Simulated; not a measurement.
**Scan of HSiB, singlet**

Starting geometry (PBE0/def2-TZVP stationary point for this spin, not checked as a minimum):

```xyz
3

Si    0.0000    0.0000    0.1742
B     0.0000    0.0000   -1.8643
H     0.0000    0.0000    1.6901
```

From there the angle named below is changed in its plane at fixed bond lengths, both arms turning rigidly about the middle atom; atoms are numbered as listed. Energies are in eV, counted from the starting geometry at the same level.

Basis 6-31G. Only valence electrons are correlated (noble-gas cores frozen).

The determinant at some points fills πx and πy unequally, so it is a mixture of Σ and Δ, which weighs on every level built on one determinant.

Full CI is exact within this basis and frozen core; it isn't the basis-set limit.

```csv
angle B2-Si1-H3 (°),BCCD(T)
73.5,-0.919
87.8,-1.001
101.3,-1.068
123.7,-1.026
138.1,-0.860
158.7,-0.439*
180.0,0.000
```

An asterisk marks runs whose energy the program itself flagged as in doubt.

Q: Estimate the full CI curve in 6-31G from this one, knowing how BCCD(T) errs.

A: The computed full CI values, in eV from the starting point, and the error of BCCD(T) against them:
```json
{"angle B2-Si1-H3 (°)": "73.5", "full CI": "-0.843", "BCCD(T) less full CI": "-0.076"}
{"angle B2-Si1-H3 (°)": "87.8", "full CI": "-0.923", "BCCD(T) less full CI": "-0.078"}
{"angle B2-Si1-H3 (°)": "101.3", "full CI": "-0.986", "BCCD(T) less full CI": "-0.082"}
{"angle B2-Si1-H3 (°)": "123.7", "full CI": "-0.946", "BCCD(T) less full CI": "-0.080"}
{"angle B2-Si1-H3 (°)": "138.1", "full CI": "-0.792", "BCCD(T) less full CI": "-0.068"}
{"angle B2-Si1-H3 (°)": "158.7", "full CI": "-0.401", "BCCD(T) less full CI": "-0.038"}
{"angle B2-Si1-H3 (°)": "180.0", "full CI": "0.000", "BCCD(T) less full CI": "0.000"}
```

Full CI's occupations show more than one leading determinant at 123.7, 138.1, 158.7, 180.0.

The error spans 0.082 eV and is largest, -0.082 eV, at 101.3 °.

These errors take the starting point as zero, where BCCD(T) itself lies 0.148 eV above full CI in total energy. In total energy its miss is smallest, 0.066 eV, at 101.3 and largest, 0.148 eV, at 180.0 °. So where the relative error is largest, the method lies nearer the reference than at the start.

Run times: 167 timed runs behind this (inputs of 3 atoms) needed 0.39 to 86 s of wall time each (median 4.2 s), on one thread of Arm Neoverse V1. Among them: BCCD(T)/6-31G (7 runs), 0.45 to 1.4 s each; PBE0/6-31G (14 runs), 0.51 to 7 s each; PBE/6-31G (7 runs), 3.6 to 5.5 s each. Launch command: `dft run in.yaml --threads 1 --pin off --events-out ev --progress --plain --max-ram 2393MiB`. The times give a sense of scale, and aren't a controlled comparison. The hosts were shared, so the times are rough. The program was a development build.
